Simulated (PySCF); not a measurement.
# Si2H6 (disilane): levels of theory compared

We compute a comparison of 6 runs (B3LYP/aug-cc-pVDZ, BHLYP/aug-cc-pVDZ, CAM-B3LYP/aug-cc-pVDZ, M06-2X/aug-cc-pVDZ, TPSS/aug-cc-pVDZ, wB97M-V/aug-cc-pVDZ) of Si2H6 (disilane). The job is set up through a Python script.

Program for the calculation: PySCF 2.14.0.

### Step 1. Starting point

Si2H6 has 8 atoms, charge 0, and is taken as a singlet. SMILES: `[SiH3][SiH3]`. Geometry: relaxed at PBE0-D4/def2-TZVP.

Bond lengths: Si1–Si2 2.338 Å, Si1–H3 1.488 Å, Si1–H4 1.488 Å, Si1–H5 1.488 Å, Si2–H6 1.488 Å, Si2–H7 1.488 Å, Si2–H8 1.488 Å. Some angles: Si1–Si2–H6 110.3°, Si1–Si2–H7 110.3°, Si1–Si2–H8 110.3°, Si2–Si1–H3 110.3°, Si2–Si1–H4 110.3°, Si2–Si1–H5 110.3°, H6–Si2–H7 108.7°, H6–Si2–H8 108.7°, H7–Si2–H8 108.7°, H3–Si1–H4 108.7°.

### Step 2. A single-point energy at B3LYP/aug-cc-pVDZ (run 1)

Input file input.py:

```python
from pyscf import gto, dft

mol = gto.M(
    atom='''
Si      -0.340500       0.490200      -1.004900
Si       0.363500      -0.504400       0.991000
H        0.833900       0.948200      -1.794900
H       -1.112900      -0.483900      -1.821900
H       -1.208000       1.664100      -0.717900
H        1.139000       0.468600       1.806300
H        1.228100      -1.680500       0.704000
H       -0.811000      -0.959200       1.782600
''',
    basis='aug-cc-pvdz',
    verbose=4,
    spin=0,
    charge=0,
    max_memory=1860,
)

mf = dft.RKS(mol)
mf.xc = 'b3lyp'
mf.conv_tol = 1e-10
mf.grids.level = 5
mf.kernel()
if not mf.converged:
    mf = mf.newton().run(mf.mo_coeff, mf.mo_occ)

e_tot = mf.e_tot
print('E = %.10f Eh' % e_tot)
```

Run with:

```console
OMP_NUM_THREADS=1 python input.py
```

The log of the run:

```text
PySCF version 2.14.0

[... 70 lines left out ...]
converged SCF energy = -582.614437592796
E = -582.6144375928 Eh
```

Run time: 49 s. Hardware: 1 thread of Intel Xeon at 2.50GHz (Skylake/Cascade Lake), shared host; peak memory 0.55 GiB.

### Step 3. A single-point energy at BHLYP/aug-cc-pVDZ (run 2)

Input file job.py:

```python
# [SiH3][SiH3]
from pyscf import gto, dft

molecule = gto.M(
    atom='''
Si  -0.340500   0.490200  -1.004900
Si   0.363500  -0.504400   0.991000
H    0.833900   0.948200  -1.794900
H   -1.112900  -0.483900  -1.821900
H   -1.208000   1.664100  -0.717900
H    1.139000   0.468600   1.806300
H    1.228100  -1.680500   0.704000
H   -0.811000  -0.959200   1.782600
''',
    basis='aug-cc-pvdz',
    spin=0,
    max_memory=1860,
    verbose=4,
)

mf = dft.RKS(molecule)
mf.xc = 'bhandhlyp'
mf.conv_tol = 1e-10
mf.grids.level = 5
mf.kernel()
if not mf.converged:
    mf = mf.newton().run(mf.mo_coeff, mf.mo_occ)

e_final = mf.e_tot
print(f'total energy: {e_final:.8f} hartree')
```

Run with:

```console
OMP_NUM_THREADS=1 python job.py
```

The log of the run:

```text
PySCF version 2.14.0

[... 72 lines left out ...]
converged SCF energy = -582.563715758502
total energy: -582.56371576 hartree
```

It took 51 s on 1 thread of Intel Xeon at 2.50GHz (Skylake/Cascade Lake), shared host; peak memory 0.56 GiB.

Runs 3 to 5 aren't shown in full; the table further down has their settings and results.

### Step 4. A single-point energy at wB97M-V/aug-cc-pVDZ (run 6)

Input file input.py:

```python
from pyscf import gto, dft

mol = gto.M(
    atom='''
Si  -0.340500   0.490200  -1.004900
Si   0.363500  -0.504400   0.991000
H    0.833900   0.948200  -1.794900
H   -1.112900  -0.483900  -1.821900
H   -1.208000   1.664100  -0.717900
H    1.139000   0.468600   1.806300
H    1.228100  -1.680500   0.704000
H   -0.811000  -0.959200   1.782600
''',
    spin=0,
    verbose=3,
    basis='aug-cc-pvdz',
    max_memory=1860,
)

mf = dft.RKS(mol, xc='wb97m-v')
mf.conv_tol = 1e-10
mf.grids.level = 5
mf.nlcgrids.level = 1
mf.kernel()
if not mf.converged:
    mf = mf.newton().run(mf.mo_coeff, mf.mo_occ)

e_final = mf.e_tot
print(f'total energy: {e_final:.8f} hartree')
```

Run with:

```console
OMP_NUM_THREADS=1 python input.py
```

The log of the run:

```text
converged SCF energy = -582.4958953791
total energy: -582.49589538 hartree
```

It took 3.7 min on 1 thread of Intel Xeon at 2.50GHz (Skylake/Cascade Lake), shared host; peak memory 0.61 GiB.

### Step 5. Overview of the runs

```
run                  level  nlc grid  energy (Eh)  dipole moment (D)  HOMO energy (eV)  LUMO energy (eV)  wall time
  1      B3LYP/aug-cc-pVDZ         –  -582.614438               0.00             -8.20             -0.34       49 s
  2      BHLYP/aug-cc-pVDZ         –  -582.563716               0.00             -9.41              0.22       51 s
  3  CAM-B3LYP/aug-cc-pVDZ         –  -582.568557               0.00             -9.67              0.34       91 s
  4     M06-2X/aug-cc-pVDZ         –  -582.501721               0.00             -9.37             -0.01       79 s
  5       TPSS/aug-cc-pVDZ         –  -582.630235               0.00             -7.42             -0.42       94 s
  6    wB97M-V/aug-cc-pVDZ         1  -582.495895               0.00            -10.42              0.50    3.7 min
```

### Step 6. Summary of results

| quantity | value |
| --- | --- |
| run 6: total energy | -582.49590 Eh |
| run 6: dipole moment | 0.00 D |
| run 6: HOMO energy | -10.42 eV |
| run 6: LUMO energy | 0.50 eV |
| run 6: HOMO–LUMO gap | 10.91 eV |

The HOMO–LUMO gap runs from 6.99 eV (TPSS/aug-cc-pVDZ) to 10.91 eV (wB97M-V/aug-cc-pVDZ). Totals of different functionals can't be ranked against each other. All runs together took 9.8 min, the longest 3.7 min.
